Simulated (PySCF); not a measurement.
PySCF input file for F2, SMILES FF, B3LYP/def2-TZVPD. Geometry: r2SCAN-D4/def2-TZVPD.

```python
import numpy as np
from pyscf import gto, scf, dft, lo
from pyscf.data import radii
from pyscf.prop.polarizability import rks as pol

mol = gto.M(
    atom='''
    F     0.00000000    0.00000000   -0.69913152
    F     0.00000000    0.00000000    0.69913152
    ''',
    basis='def2-TZVPD',
    charge=0,
    spin=0,
    symmetry=True,
    symmetry_subgroup='D2h',
    max_memory=1600,
    verbose=4,
)
mf = dft.RKS(mol, xc='b3lyp').density_fit(auxbasis='def2-universal-jkfit')
mf.grids.level = 3
mf.conv_tol = 1e-10
mf.max_cycle = 100
mf.kernel()
mf.analyze()

dm = mf.make_rdm1()
dma, dmb = (dm[0], dm[1]) if dm.ndim == 3 else (dm / 2, dm / 2)
S, Zs, sl = mol.intor('int1e_ovlp'), mol.atom_charges(), mol.aoslice_by_atom()[:, 2:]
def atom_sum(d, blocks=sl):
    return np.array([d[p0:p1].sum() for p0, p1 in blocks])
pop = {'Mulliken': (atom_sum(np.diag(dma @ S)), atom_sum(np.diag(dmb @ S)))}
for name, c in (('lowdin', lo.orth_ao(mol, 'lowdin', pre_orth_ao=None)), ('meta_lowdin', lo.orth_ao(mol, 'meta_lowdin'))):
    c = S @ c
    pop[name] = (atom_sum(np.diag(c.T @ dma @ c)), atom_sum(np.diag(c.T @ dmb @ c)))
orbo = mf.mo_coeff[:, mf.mo_occ > 0]
c = S @ lo.vec_lowdin(lo.iao.iao(mol, orbo), S)
ref = lo.iao.reference_mol(mol).aoslice_by_atom()[:, 2:]
pop['IAO'] = (atom_sum(np.diag(c.T @ dma @ c), ref), atom_sum(np.diag(c.T @ dmb @ c), ref))
for name, (a, b) in pop.items():
    print(name, 'charges', (Zs - a - b).round(4), 'spin', (a - b).round(4))
PS, RS = (dma + dmb) @ S, (dma - dmb) @ S
mayer = np.array([[(PS[a:b, c:d] * PS[c:d, a:b].T + RS[a:b, c:d] * RS[c:d, a:b].T).sum() for c, d in sl] for a, b in sl])
c = S @ lo.orth_ao(mol, 'lowdin', pre_orth_ao=None)
wa, wb = c.T @ dma @ c, c.T @ dmb @ c
wiberg = np.array([[2 * (wa[a:b, e:f]**2 + wb[a:b, e:f]**2).sum() for e, f in sl] for a, b in sl])
for i in range(mol.natm):
    for j in range(i):
        if max(mayer[i, j], wiberg[i, j]) > 0.1:
            print(f'bond order {mol.atom_symbol(j)}{j + 1}-{mol.atom_symbol(i)}{i + 1}: Mayer {mayer[i, j]:.3f}, Wiberg (Lowdin) {wiberg[i, j]:.3f}')
# multipoles about the centre of nuclear charge
Zn = np.array([gto.charge(mol.atom_pure_symbol(i)) for i in range(mol.natm)])
O = Zn @ mol.atom_coords() / Zn.sum()
R = mol.atom_coords() - O
with mol.with_common_orig(O):
    r, rr = mol.intor('int1e_r'), mol.intor('int1e_rr').reshape(3, 3, mol.nao, mol.nao)
dip = (Zs @ R - np.einsum('xij,ij->x', r, dma + dmb)) * 2.541746473
q2 = np.einsum('a,ax,ay->xy', Zs, R, R) - np.einsum('xyij,ij->xy', rr, dma + dmb)
quad = (1.5 * q2 - 0.5 * np.trace(q2) * np.eye(3)) * 1.3450342
print('dipole / D', dip.round(4), 'traceless quadrupole (Buckingham) / D A', quad.round(4))
# charges fitted to the electrostatic potential on shells of 1.4 to 2.0 van der Waals radii
rv = radii.VDW[Zn]
leb = dft.LebedevGrid.MakeAngularGrid(50)[:, :3]
pts = np.vstack([p for s in (1.4, 1.6, 1.8, 2.0) for i in range(mol.natm) for p in [mol.atom_coord(i) + s * rv[i] * leb]
                 for p in [p[(np.linalg.norm(p[:, None] - mol.atom_coords(), axis=2) >= s * rv - 1e-6).all(1)]]])
A = 1 / np.linalg.norm(pts[:, None] - mol.atom_coords(), axis=2)
V = A @ Zs - np.hstack([np.einsum('gij,ij->g', mol.intor('int1e_grids', grids=p), dma + dmb) for p in np.array_split(pts, 40)])
n = mol.natm
esp = np.linalg.solve(np.block([[A.T @ A, np.ones((n, 1))], [np.ones((1, n)), np.zeros((1, 1))]]), np.r_[A.T @ V, mol.charge])[:n]
print('ESP charges', esp.round(4))
p = pol.Polarizability(mf)
p.max_cycle_cphf = 60
try:
    alpha = p.polarizability()
except RuntimeError as err:
    print('polarisability failed:', err)
```

Output:

```
PySCF version 2.14.0

[INPUT] verbose = 4
[INPUT] num. atoms = 2
[INPUT] num. electrons = 18
[INPUT] charge = 0
[INPUT] spin (= nelec alpha-beta = 2S) = 0
[INPUT] symmetry True subgroup D2h
[INPUT] Mole.unit = angstrom
[INPUT] Symbol           X                Y                Z      unit          X                Y                Z       unit  Magmom
[INPUT]  1 F      0.000000000000   0.000000000000  -0.699131520000 AA    0.000000000000   0.000000000000  -1.321167097851 Bohr   0.0
[INPUT]  2 F      0.000000000000   0.000000000000   0.699131520000 AA    0.000000000000   0.000000000000   1.321167097851 Bohr   0.0

nuclear repulsion = 30.6547143551188
point group symmetry = Dooh, use subgroup D2h
symmetry origin: [0. 0. 0.]
symmetry axis x: [1. 0. 0.]
symmetry axis y: [0. 1. 0.]
symmetry axis z: [0. 0. 1.]
num. orbitals of irrep Ag = 18
num. orbitals of irrep B1g = 4
num. orbitals of irrep B2g = 9
num. orbitals of irrep B3g = 9
num. orbitals of irrep Au = 4
num. orbitals of irrep B1u = 18
num. orbitals of irrep B2u = 9
num. orbitals of irrep B3u = 9
number of shells = 28
number of NR pGTOs = 110
number of NR cGTOs = 80
basis = def2-TZVPD
ecp = {}


[settings echo left out]
init E= -199.670847359452
HOMO (B3g) = -0.407459718651508  LUMO (B1u) = -0.203985999600199  gap/eV = 5.53680
cycle= 1 E= -199.592576959318  delta_E= 0.0783  |g|= 0.265  |ddm|= 1.05
HOMO (B3g) = -0.428571977890671  LUMO (B1u) = -0.172683436200707  gap/eV = 6.96308
cycle= 2 E= -199.598526667891  delta_E= -0.00595  |g|= 0.133  |ddm|= 0.131
HOMO (B3g) = -0.417877105313874  LUMO (B1u) = -0.154734427375686  gap/eV = 7.16048
cycle= 3 E= -199.600729717933  delta_E= -0.0022  |g|= 0.0191  |ddm|= 0.0483
HOMO (B2g) = -0.42298000866717  LUMO (B1u) = -0.159636751738404  gap/eV = 7.16594
cycle= 4 E= -199.600770034199  delta_E= -4.03e-05  |g|= 0.00892  |ddm|= 0.00986
HOMO (B2g) = -0.421395346994851  LUMO (B1u) = -0.157879727850059  gap/eV = 7.17063
cycle= 5 E= -199.600780214391  delta_E= -1.02e-05  |g|= 0.000149  |ddm|= 0.00358
HOMO (B3g) = -0.421409186392385  LUMO (B1u) = -0.15788456847028  gap/eV = 7.17087
cycle= 6 E= -199.600780217112  delta_E= -2.72e-09  |g|= 9.82e-06  |ddm|= 6.12e-05
HOMO (B3g) = -0.421406968984168  LUMO (B1u) = -0.157882149420608  gap/eV = 7.17088
cycle= 7 E= -199.600780217126  delta_E= -1.4e-11  |g|= 2.56e-07  |ddm|= 4.18e-06
HOMO (B3g) = -0.421407054439895  LUMO (B1u) = -0.157882238344797  gap/eV = 7.17088
Extra cycle  E= -199.600780217126  delta_E= -3.41e-13  |g|= 1.94e-07  |ddm|= 2.05e-07
converged SCF energy = -199.600780217126
**** SCF Summaries ****
Total Energy =                        -199.600780217126271
Nuclear Repulsion Energy =              30.654714355118767
One-electron Energy =                 -339.174110570818755
Two-electron Energy =                  108.918615998573742
Two-electron Coulomb Energy =          129.684032418357589
DFT Exchange-Correlation Energy =      -20.765416419783847
HOMO-LUMO gap [eV] =                     7.170875496613221
Wave-function symmetry = Ag
occupancy for each irrep:     Ag  B1g  B2g  B3g   Au  B1u  B2u  B3u
                               3    0    1    1    0    2    1    1
**** MO energy ****
MO #1 (Ag #1), energy= -24.8006060127289 occ= 2
MO #2 (B1u #1), energy= -24.8005934381732 occ= 2
MO #3 (Ag #2), energy= -1.36444054544356 occ= 2
MO #4 (B1u #2), energy= -1.11568481843079 occ= 2
MO #5 (Ag #3), energy= -0.616602146508086 occ= 2
MO #6 (B2u #1), energy= -0.554194836828042 occ= 2
MO #7 (B3u #1), energy= -0.554194836828043 occ= 2
MO #8 (B2g #1), energy= -0.421407054439896 occ= 2
MO #9 (B3g #1), energy= -0.421407054439895 occ= 2
MO #10 (B1u #3), energy= -0.157882238344797 occ= 0
MO #11 (B1u #4), energy= 0.0650501487845858 occ= 0
MO #12 (Ag #4), energy= 0.0665502862250023 occ= 0
MO #13 (B2u #2), energy= 0.0889178642388313 occ= 0
MO #14 (B3u #2), energy= 0.0889178642388334 occ= 0
MO #15 (B2g #2), energy= 0.142717955308973 occ= 0
MO #16 (B3g #2), energy= 0.142717955308974 occ= 0
MO #17 (Ag #5), energy= 0.14326513888323 occ= 0
MO #18 (B1u #5), energy= 0.301164205520273 occ= 0
MO #19 (Ag #6), energy= 0.403211663361922 occ= 0
MO #20 (B1g #1), energy= 0.403212487081634 occ= 0
MO #21 (B1u #6), energy= 0.526741852994256 occ= 0
MO #22 (Ag #7), energy= 0.541125080422333 occ= 0
MO #23 (B2u #3), energy= 0.55054781238523 occ= 0
MO #24 (B3u #3), energy= 0.550547812385231 occ= 0
MO #25 (B2g #3), energy= 0.587623834323312 occ= 0
MO #26 (B3g #3), energy= 0.587623834323312 occ= 0
MO #27 (Au #1), energy= 0.591334016332151 occ= 0
MO #28 (B1u #7), energy= 0.591336473106836 occ= 0
MO #29 (B2u #4), energy= 0.649638621420045 occ= 0
MO #30 (B3u #4), energy= 0.649638621420046 occ= 0
MO #31 (Ag #8), energy= 0.819084455309202 occ= 0
MO #32 (B1u #8), energy= 0.967752772274935 occ= 0
MO #33 (B2g #4), energy= 1.00763923399124 occ= 0
MO #34 (B3g #4), energy= 1.00763923399123 occ= 0
MO #35 (Ag #9), energy= 1.07386174473232 occ= 0
MO #36 (B1u #9), energy= 1.46320225320515 occ= 0
MO #37 (B2u #5), energy= 1.87076206769974 occ= 0
MO #38 (B3u #5), energy= 1.87076206769974 occ= 0
MO #39 (Ag #10), energy= 2.0996453613067 occ= 0
MO #40 (B1g #2), energy= 2.0996460938768 occ= 0
MO #41 (Ag #11), energy= 2.10292654486394 occ= 0
MO #42 (B1u #10), energy= 2.25601139039714 occ= 0
MO #43 (Au #2), energy= 2.25601174128506 occ= 0
MO #44 (B2g #5), energy= 2.51840593598011 occ= 0
MO #45 (B3g #5), energy= 2.51840593598011 occ= 0
MO #46 (B1u #11), energy= 2.94670149619969 occ= 0
MO #47 (B2u #6), energy= 3.1319074833487 occ= 0
MO #48 (B3u #6), energy= 3.13190748334871 occ= 0
MO #49 (Ag #12), energy= 3.18275761980956 occ= 0
MO #50 (B2g #6), energy= 3.46472161487794 occ= 0
MO #51 (B3g #6), energy= 3.46472161487794 occ= 0
MO #52 (Ag #13), energy= 3.72608841785534 occ= 0
MO #53 (B1u #12), energy= 3.96889678334086 occ= 0
MO #54 (B1u #13), energy= 4.84124200350245 occ= 0
MO #55 (B2u #7), energy= 6.379055241527 occ= 0
MO #56 (B3u #7), energy= 6.37905524152701 occ= 0
MO #57 (Ag #14), energy= 6.54498970186245 occ= 0
MO #58 (Ag #15), energy= 6.6203955636713 occ= 0
MO #59 (B1g #3), energy= 6.62039923522383 occ= 0
MO #60 (B2u #8), energy= 6.78898644702183 occ= 0
MO #61 (B3u #8), energy= 6.78898644702183 occ= 0
MO #62 (B2g #7), energy= 6.8186925430199 occ= 0
MO #63 (B3g #7), energy= 6.81869254301991 occ= 0
MO #64 (B1u #14), energy= 6.9276103938363 occ= 0
MO #65 (Au #3), energy= 6.92761254964686 occ= 0
MO #66 (B2g #8), energy= 7.31756389099458 occ= 0
MO #67 (B3g #8), energy= 7.31756389099457 occ= 0
MO #68 (B1u #15), energy= 7.81411495291423 occ= 0
MO #69 (B2u #9), energy= 8.28392017813366 occ= 0
MO #70 (B3u #9), energy= 8.28392017813366 occ= 0
MO #71 (B1g #4), energy= 8.29081856422511 occ= 0
MO #72 (Ag #16), energy= 8.29085894068155 occ= 0
MO #73 (Au #4), energy= 8.41328673694221 occ= 0
MO #74 (B1u #16), energy= 8.41332634039472 occ= 0
MO #75 (Ag #17), energy= 8.74589862670993 occ= 0
MO #76 (B2g #9), energy= 8.81784092377681 occ= 0
MO #77 (B3g #9), energy= 8.81784092377681 occ= 0
MO #78 (B1u #17), energy= 9.98867838446757 occ= 0
MO #79 (Ag #18), energy= 56.4953111766862 occ= 0
MO #80 (B1u #18), energy= 57.4841544329945 occ= 0
 ** Mulliken pop on meta-lowdin orthogonal AOs  **
 ** Mulliken pop  **
pop of  0 F 1s            1.99996
pop of  0 F 2s            1.94566
pop of  0 F 3s            0.00487
pop of  0 F 4s            0.00098
pop of  0 F 5s            0.00009
pop of  0 F 6s            0.00001
pop of  0 F 2px           1.99710
pop of  0 F 2py           1.99710
pop of  0 F 2pz           1.04210
pop of  0 F 3px           0.00112
pop of  0 F 3py           0.00112
pop of  0 F 3pz           0.00323
pop of  0 F 4px           0.00024
pop of  0 F 4py           0.00024
pop of  0 F 4pz           0.00006
pop of  0 F 5px           0.00035
pop of  0 F 5py           0.00035
pop of  0 F 5pz           0.00014
pop of  0 F 3dxy          0.00000
pop of  0 F 3dyz          0.00097
pop of  0 F 3dz^2         0.00238
pop of  0 F 3dxz          0.00097
pop of  0 F 3dx2-y2       0.00000
pop of  0 F 4dxy          0.00000
pop of  0 F 4dyz          0.00009
pop of  0 F 4dz^2         0.00032
pop of  0 F 4dxz          0.00009
pop of  0 F 4dx2-y2       0.00000
pop of  0 F 5dxy          0.00000
pop of  0 F 5dyz          0.00006
pop of  0 F 5dz^2         0.00003
pop of  0 F 5dxz          0.00006
pop of  0 F 5dx2-y2       0.00000
pop of  0 F 4f-3          0.00000
pop of  0 F 4f-2          0.00000
pop of  0 F 4f-1          0.00007
pop of  0 F 4f+0          0.00016
pop of  0 F 4f+1          0.00007
pop of  0 F 4f+2          0.00000
pop of  0 F 4f+3          0.00000
pop of  1 F 1s            1.99996
pop of  1 F 2s            1.94566
pop of  1 F 3s            0.00487
pop of  1 F 4s            0.00098
pop of  1 F 5s            0.00009
pop of  1 F 6s            0.00001
pop of  1 F 2px           1.99710
pop of  1 F 2py           1.99710
pop of  1 F 2pz           1.04210
pop of  1 F 3px           0.00112
pop of  1 F 3py           0.00112
pop of  1 F 3pz           0.00323
pop of  1 F 4px           0.00024
pop of  1 F 4py           0.00024
pop of  1 F 4pz           0.00006
pop of  1 F 5px           0.00035
pop of  1 F 5py           0.00035
pop of  1 F 5pz           0.00014
pop of  1 F 3dxy          0.00000
pop of  1 F 3dyz          0.00097
pop of  1 F 3dz^2         0.00238
pop of  1 F 3dxz          0.00097
pop of  1 F 3dx2-y2       0.00000
pop of  1 F 4dxy          0.00000
pop of  1 F 4dyz          0.00009
pop of  1 F 4dz^2         0.00032
pop of  1 F 4dxz          0.00009
pop of  1 F 4dx2-y2       0.00000
pop of  1 F 5dxy          0.00000
pop of  1 F 5dyz          0.00006
pop of  1 F 5dz^2         0.00003
pop of  1 F 5dxz          0.00006
pop of  1 F 5dx2-y2       0.00000
pop of  1 F 4f-3          0.00000
pop of  1 F 4f-2          0.00000
pop of  1 F 4f-1          0.00007
pop of  1 F 4f+0          0.00016
pop of  1 F 4f+1          0.00007
pop of  1 F 4f+2          0.00000
pop of  1 F 4f+3          0.00000
 [note: PySCF takes these on meta-Lowdin orbitals]
 ** Mulliken atomic charges  **
charge of    0F =      0.00000
charge of    1F =     -0.00000
Dipole moment(X, Y, Z, Debye):  0.00000,  0.00000,  0.00000
Mulliken charges [-0. -0.] spin [0. 0.]
lowdin charges [ 0. -0.] spin [0. 0.]
meta_lowdin charges [ 0. -0.] spin [0. 0.]
IAO charges [-0.  0.] spin [0. 0.]
bond order F1-F2: Mayer 0.871, Wiberg (Lowdin) 2.413
dipole / D [ 0.  0. -0.] traceless quadrupole (Buckingham) / D A [[-0.4103  0.      0.    ]
 [ 0.     -0.4103  0.    ]
 [ 0.      0.      0.8206]]
ESP charges [ 0. -0.]
Isotropic polarizability 8.57291030196
Polarizability anisotropy 6.13656736613
```

Self-consistency was reached.
